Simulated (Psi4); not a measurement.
# SiHCl2 (SMILES Cl[SiH]Cl): UCCSD/cc-pVDZ (DKH2, density fitting, density fitting for correlation, qc module occ)

Aim: the vertical electron affinity of SiHCl2 at UCCSD/cc-pVDZ (DKH2, density fitting, density fitting for correlation, qc module occ), from 2 runs. 

The results are computed with Psi4 1.11.

7 further runs of the same task are left out: 1 that didn't finish, 6 set aside as unsound or not needed.

## (1) The molecule

The species is SiHCl2 (4 atoms), meant as a doublet with charge 0. As SMILES, `Cl[SiH]Cl`. Geometry: relaxed at PBE0-D4/def2-TZVP.

Bond lengths: Cl1–Si2 2.047 Å, Si2–Cl3 2.047 Å, Si2–H4 1.488 Å. Angles: Cl1–Si2–Cl3 110.2°, Cl1–Si2–H4 108.0°, Cl3–Si2–H4 108.0°.

## (2) The energy at UCCSD/cc-pVDZ (DKH2, density fitting, density fitting for correlation, qc module occ)

Input file calc.dat:

```
memory 1.6 GB

molecule {
  0 2
  Cl    -1.646600     0.177800     0.889400
  Si     0.187600    -0.414200     0.200000
  Cl     0.250900    -0.281300    -1.841700
  H      1.208200     0.517700     0.752400
  units angstrom
}

set {
  basis cc-pVDZ
  reference uhf
  scf_type df
  freeze_core true
  cc_type df
  qc_module occ
  relativistic dkh
  dkh_order 2
}

energy('ccsd')
```

Started as:

```console
$ psi4 calc.dat calc.out -n 1
```

calc.out:

```text
[...]
  Running in c1 symmetry.
[...]
  Nuclear repulsion =  179.837223157490143
[...]
  Multiplicity = 2
[...]
  Nalpha       = 25
  Nbeta        = 24
[...]
    Number of basis functions: 59
[...]
   @DF-UHF iter   1: -1211.47835312502752   -2.75903e-01   3.14766e-03 DIIS/ADIIS
[...]
   @DF-UHF iter  12: -1211.50958956300815   -7.73070e-12   9.71972e-09 DIIS
[...]
   @S^2 Observed:                7.541791464E-01
[...]
    Orbital Energies [Eh]
    ---------------------
    Alpha Occupied:
       1A   -105.225587     2A   -105.225574     3A    -69.065058
       4A    -10.639508     5A    -10.639499     6A     -8.055818
       7A     -8.055810     8A     -8.052493     9A     -8.052485
      10A     -8.051833    11A     -8.051826    12A     -6.255953
      13A     -4.343213    14A     -4.336807    15A     -4.335088
      16A     -1.138063    17A     -1.109944    18A     -0.729810
      19A     -0.567191    20A     -0.562334    21A     -0.527253
      22A     -0.486709    23A     -0.477078    24A     -0.466937
      25A     -0.360748
    Alpha Virtual:
[...]
  @DF-UHF Final Energy: -1211.50958956300815
   => Energetics <=
    Nuclear Repulsion Energy =            179.8372231574901434
    One-Electron Energy =               -2033.6243964669504294
    Two-Electron Energy =                 642.2775837464521373
    Total Energy =                      -1211.5095895630081486
  UHF NO Occupations:
  HONO-2 :   23  A 1.9997529
  HONO-1 :   24  A 1.9985178
[...]
 Multipole Moments:
 ------------------------------------------------------------------------------------
     Multipole            Electronic (a.u.)      Nuclear  (a.u.)        Total (a.u.)
 ------------------------------------------------------------------------------------
 L = 1.  Multiply by 2.5417464519 to convert [e a0] to [Debye]
 Dipole X            :         -1.5771898            2.0413581            0.4641682
 Dipole Y            :         -0.6430479            0.4416522           -0.2013957
 Dipole Z            :         -0.9875653            1.3440506            0.3564853
 Magnitude           :                                                    0.6189460
[...]
	DF-SCS-MP2 Total Energy (a.u.)     : -1211.84412939181698
	DF-SOS-MP2 Total Energy (a.u.)     : -1211.83913362116027
	DF-SCS(N)-MP2 Total Energy (a.u.)  : -1211.66981281877020
[...]
	DF-MP2 Total Energy (a.u.)         : -1211.85412093312993
[...]
	DF-CCSD Total Energy (a.u.)        : -1211.88948185077265
[...]
```

Run time: 6 s. Hardware: 1 thread of AMD EPYC 9R45 (Zen 5), shared host; peak memory 0.26 GiB.

## (3) The singlet anion at the same level

Input file input.json:

```json
{
 "schema_name": "qcschema_input",
 "schema_version": 1,
 "molecule": {
  "schema_name": "qcschema_molecule",
  "schema_version": 2,
  "symbols": ["Cl", "Si", "Cl", "H"],
  "geometry": [-3.11162304, 0.3359933, 1.68072242, 0.35451262, -0.78272456, 0.37794522, 0.47413228, -0.53157996, -3.4803086, 2.2831671, 0.97831121, 1.42182994],
  "molecular_charge": -1,
  "molecular_multiplicity": 1
 },
 "driver": "energy",
 "model": {
  "method": "ccsd",
  "basis": "cc-pVDZ"
 },
 "keywords": {
  "reference": "uhf",
  "scf_type": "df",
  "freeze_core": true,
  "cc_type": "df",
  "qc_module": "occ",
  "relativistic": "dkh",
  "dkh_order": 2
 }
}
```

Started as:

```console
$ psi4 --qcschema input.json -n 1 --memory 1600MB
```

stdout:

```text
[...]
  Running in c1 symmetry.
[...]
  Nuclear repulsion =  179.837223329013995
[...]
  Multiplicity = 1
[...]
  Nalpha       = 25
  Nbeta        = 25
[...]
    Number of basis functions: 59
[...]
   @DF-UHF iter   1: -1211.48694174419575   -2.84491e-01   3.23158e-03 ADIIS/DIIS
[...]
   @DF-UHF iter  11: -1211.51680518209901   -1.15961e-11   6.87051e-09 DIIS
[...]
   @S^2 Observed:               -9.237055565E-14
[...]
    Orbital Energies [Eh]
    ---------------------
    Alpha Occupied:
       1A   -105.006158     2A   -105.006146     3A    -68.768332
       4A    -10.421057     5A    -10.421048     6A     -7.836507
       7A     -7.836500     8A     -7.834168     9A     -7.834161
      10A     -7.833861    11A     -7.833854    12A     -5.962115
      13A     -4.044901    14A     -4.043168    15A     -4.040577
      16A     -0.917866    17A     -0.893307    18A     -0.479732
      19A     -0.343158    20A     -0.337400    21A     -0.303986
      22A     -0.275954    23A     -0.260987    24A     -0.258699
      25A     -0.042312
    Alpha Virtual:
[...]
  @DF-UHF Final Energy: -1211.51680518209901
   => Energetics <=
    Nuclear Repulsion Energy =            179.8372233290139945
    One-Electron Energy =               -2045.0361503057877144
    Two-Electron Energy =                 653.6821217946746856
    Total Energy =                      -1211.5168051820990058
  UHF NO Occupations:
  HONO-2 :   23  A 2.0000000
  HONO-1 :   24  A 2.0000000
[...]
 Multipole Moments:
 ------------------------------------------------------------------------------------
     Multipole            Electronic (a.u.)      Nuclear  (a.u.)        Total (a.u.)
 ------------------------------------------------------------------------------------
 L = 1.  Multiply by 2.5417464519 to convert [e a0] to [Debye]
 Dipole X            :         -2.5574490            2.0413581           -0.5160910
 Dipole Y            :          0.2208519            0.4416522            0.6625041
 Dipole Z            :         -1.8138639            1.3440506           -0.4698134
 Magnitude           :                                                    0.9622818
[...]
	DF-SCS-MP2 Total Energy (a.u.)     : -1211.87300151739987
	DF-SOS-MP2 Total Energy (a.u.)     : -1211.86843483274856
	DF-SCS(N)-MP2 Total Energy (a.u.)  : -1211.68373301208999
[...]
	DF-MP2 Total Energy (a.u.)         : -1211.88213488670203
[...]
	DF-CCSD Total Energy (a.u.)        : -1211.92024258525134
[...]
```

The result, in JSON:

```text
{
 "driver": "energy",
 "model": {
  "method": "ccsd",
  "basis": "cc-pVDZ"
 },
 "success": true,
 "return_result": -1211.9202425852513,
 "properties": {
  "calcinfo_nbasis": 59,
  "calcinfo_nmo": 59,
  "calcinfo_nalpha": 25,
  "calcinfo_nbeta": 25,
  "calcinfo_natom": 4,
  "nuclear_repulsion_energy": 179.837223329014,
  "return_energy": -1211.9202425852513,
  "scf_one_electron_energy": -2045.0361503057877,
  "scf_two_electron_energy": 653.6821217946747,
  "scf_dipole_moment": [-0.5160909634850839, 0.6625040979495554, -0.4698133732755534],
  "scf_total_energy": -1211.516805182099,
  "scf_iterations": 11,
  "mp2_same_spin_correlation_energy": -0.0948453579493639,
  "mp2_opposite_spin_correlation_energy": -0.270484346653564,
  "mp2_singles_energy": 0.0,
  "mp2_doubles_energy": -0.3653297046029279,
  "mp2_correlation_energy": -0.3653297046030275,
  "mp2_total_energy": -1211.882134886702,
  "ccsd_singles_energy": 0.0,
  "ccsd_doubles_energy": -0.40343740315233845,
  "ccsd_correlation_energy": -0.40343740315233845,
  "ccsd_total_energy": -1211.9202425852513
 }
}
```

Wall time 6 s (1 thread of AMD EPYC 9R45 (Zen 5), shared host); peak memory 0.25 GiB.

## (4) Summary of results

Level: UCCSD/cc-pVDZ (DKH2, density fitting, density fitting for correlation, qc module occ), 15 core orbitals frozen.

| quantity | value |
| --- | --- |
| doublet SiHCl2: total energy | -1211.88948 Eh |
| doublet SiHCl2: HOMO energy (Hartree–Fock orbitals) (highest over α and β) | -9.82 eV |
| doublet SiHCl2: LUMO energy (Hartree–Fock orbitals) (lowest over α and β) | 0.69 eV |
| doublet SiHCl2: correlation energy (15 core orbitals frozen) | -379.9 mEh |
| doublet SiHCl2: ⟨S²⟩ of the reference determinant | 0.754 |
| singlet anion: total energy | -1211.92024 Eh |
| singlet anion: HOMO energy (Hartree–Fock orbitals) | -1.15 eV |
| singlet anion: LUMO energy (Hartree–Fock orbitals) | 9.78 eV |
| singlet anion: HOMO–LUMO gap (to an unbound level, set by the basis) | 10.93 eV |
| singlet anion: correlation energy (15 core orbitals frozen) | -403.4 mEh |
| vertical electron affinity (to the singlet anion) | 0.837 eV |

What this shows: At fixed nuclei the extra electron is bound by 0.84 eV (80.8 kJ/mol). The basis has no diffuse functions, so the error can be as large as this value.
